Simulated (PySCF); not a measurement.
PySCF input (M06-L/def2-TZVPD):

```python
from pyscf import gto, scf, dft

mol = gto.M(
    atom='''
    C     1.14502538   -0.38142530    0.14741238
    C     0.03204805    0.65710997    0.11064372
    O    -1.23308689   -0.12617052   -0.21931843
    H    -1.79541147    0.09447728    0.52177410
    H     0.20752425    1.23918759   -0.81929277
    H     2.11943237    0.13014009    0.16693320
    H     1.09945895   -1.00981192    1.05044502
    H     1.17125044   -1.09873694   -0.71364874
    ''',
    basis='def2-tzvpd',
    charge=-1,
    spin=0,
    verbose=4,
)

mf = dft.RKS(mol, xc='m06l').density_fit(auxbasis='def2-universal-jkfit')
mf.grids.level = 4
mf.conv_tol = 1e-9
mf.max_cycle = 100
mf.max_memory = 1500
mf.kernel()
if not mf.converged:
    mf = mf.newton()
    mf.kernel(mf.make_rdm1())
mf.analyze()
```

Output from the end of the SCF, through the first 107 of the 159 orbital energies:

```
Extra cycle  E= -154.395914021261  delta_E= 5.68e-14  |g|= 6.06e-06  |ddm|= 0.000161
converged SCF energy = -154.395914021261
**** SCF Summaries ****
Total Energy =                        -154.395914021261234
Nuclear Repulsion Energy =              72.642747737863658
One-electron Energy =                 -358.998533554292237
Two-electron Energy =                  131.959871795167345
Two-electron Coulomb Energy =          153.408072274112556
DFT Exchange-Correlation Energy =      -21.448200478945200
HOMO-LUMO gap [eV] =                     2.014743841691589
**** MO energy ****
MO #1   energy= -18.7323730675158  occ= 2
MO #2   energy= -9.83281972391652  occ= 2
MO #3   energy= -9.81102105378859  occ= 2
MO #4   energy= -0.736481399526912 occ= 2
MO #5   energy= -0.474229250639276 occ= 2
MO #6   energy= -0.319094180652133 occ= 2
MO #7   energy= -0.199002775651746 occ= 2
MO #8   energy= -0.172347120835283 occ= 2
MO #9   energy= -0.143508775154928 occ= 2
MO #10  energy= -0.118263430202358 occ= 2
MO #11  energy= -0.100292645715703 occ= 2
MO #12  energy= -0.00913276598501156 occ= 2
MO #13  energy= 0.0917494748026861 occ= 2
MO #14  energy= 0.165789945957326  occ= 0
MO #15  energy= 0.180988759961343  occ= 0
MO #16  energy= 0.200900040525898  occ= 0
MO #17  energy= 0.214936168815468  occ= 0
MO #18  energy= 0.229986257456873  occ= 0
MO #19  energy= 0.247401522493392  occ= 0
MO #20  energy= 0.25887374378891   occ= 0
MO #21  energy= 0.278906157005037  occ= 0
MO #22  energy= 0.287918934687953  occ= 0
MO #23  energy= 0.308670019718716  occ= 0
MO #24  energy= 0.318642859755696  occ= 0
MO #25  energy= 0.332092505212713  occ= 0
MO #26  energy= 0.34480935274847   occ= 0
MO #27  energy= 0.362632804594563  occ= 0
MO #28  energy= 0.373572181500932  occ= 0
MO #29  energy= 0.386765762529466  occ= 0
MO #30  energy= 0.391232620979864  occ= 0
MO #31  energy= 0.408627501339866  occ= 0
MO #32  energy= 0.410927657544644  occ= 0
MO #33  energy= 0.419443899567086  occ= 0
MO #34  energy= 0.42705783792799   occ= 0
MO #35  energy= 0.441893244128792  occ= 0
MO #36  energy= 0.444425563108542  occ= 0
MO #37  energy= 0.452411626419836  occ= 0
MO #38  energy= 0.46172797877941   occ= 0
MO #39  energy= 0.47287098149668   occ= 0
MO #40  energy= 0.481457653564117  occ= 0
MO #41  energy= 0.494097950362683  occ= 0
MO #42  energy= 0.509019054191381  occ= 0
MO #43  energy= 0.522606734227749  occ= 0
MO #44  energy= 0.545718446576929  occ= 0
MO #45  energy= 0.546301081411584  occ= 0
MO #46  energy= 0.562123169349594  occ= 0
MO #47  energy= 0.57934870954911   occ= 0
MO #48  energy= 0.583120733341217  occ= 0
MO #49  energy= 0.593495220072846  occ= 0
MO #50  energy= 0.607514879974053  occ= 0
MO #51  energy= 0.621720867318589  occ= 0
MO #52  energy= 0.622339356717452  occ= 0
MO #53  energy= 0.666844265440664  occ= 0
MO #54  energy= 0.678674222911327  occ= 0
MO #55  energy= 0.697721624511081  occ= 0
MO #56  energy= 0.733226560614254  occ= 0
MO #57  energy= 0.744594358568237  occ= 0
MO #58  energy= 0.756518635726743  occ= 0
MO #59  energy= 0.787998259511738  occ= 0
MO #60  energy= 0.806312259005009  occ= 0
MO #61  energy= 0.815200265374285  occ= 0
MO #62  energy= 0.852751616292256  occ= 0
MO #63  energy= 0.855758747080854  occ= 0
MO #64  energy= 0.85804816702092   occ= 0
MO #65  energy= 0.877509657260665  occ= 0
MO #66  energy= 0.890566180546367  occ= 0
MO #67  energy= 0.914175863406733  occ= 0
MO #68  energy= 0.955301507934117  occ= 0
MO #69  energy= 0.997994324328282  occ= 0
MO #70  energy= 1.05278525695025   occ= 0
MO #71  energy= 1.07481930909226   occ= 0
MO #72  energy= 1.08922009010052   occ= 0
MO #73  energy= 1.11914862021341   occ= 0
MO #74  energy= 1.17195509586141   occ= 0
MO #75  energy= 1.25006612618663   occ= 0
MO #76  energy= 1.26957452166329   occ= 0
MO #77  energy= 1.35885857181343   occ= 0
MO #78  energy= 1.37135224079491   occ= 0
MO #79  energy= 1.38506866024476   occ= 0
MO #80  energy= 1.41473272328038   occ= 0
MO #81  energy= 1.46587330144018   occ= 0
MO #82  energy= 1.50241755298611   occ= 0
MO #83  energy= 1.60633297278944   occ= 0
MO #84  energy= 1.82987417178932   occ= 0
MO #85  energy= 1.84078609366022   occ= 0
MO #86  energy= 1.90663905484168   occ= 0
MO #87  energy= 1.96087038313807   occ= 0
MO #88  energy= 1.98061156390843   occ= 0
MO #89  energy= 1.99237539694665   occ= 0
MO #90  energy= 2.01225843151321   occ= 0
MO #91  energy= 2.02314414252164   occ= 0
MO #92  energy= 2.0580625323478    occ= 0
MO #93  energy= 2.0934236319795    occ= 0
MO #94  energy= 2.14313417481985   occ= 0
MO #95  energy= 2.17663365266518   occ= 0
MO #96  energy= 2.21230274547588   occ= 0
MO #97  energy= 2.25667170971912   occ= 0
MO #98  energy= 2.30426966130766   occ= 0
MO #99  energy= 2.36428920077045   occ= 0
MO #100 energy= 2.42812524345242   occ= 0
MO #101 energy= 2.43358722807887   occ= 0
MO #102 energy= 2.49052874959198   occ= 0
MO #103 energy= 2.55731623829791   occ= 0
MO #104 energy= 2.66525868353429   occ= 0
MO #105 energy= 2.71557796330303   occ= 0
MO #106 energy= 2.74769960642926   occ= 0
MO #107 energy= 2.79436723048494   occ= 0
```
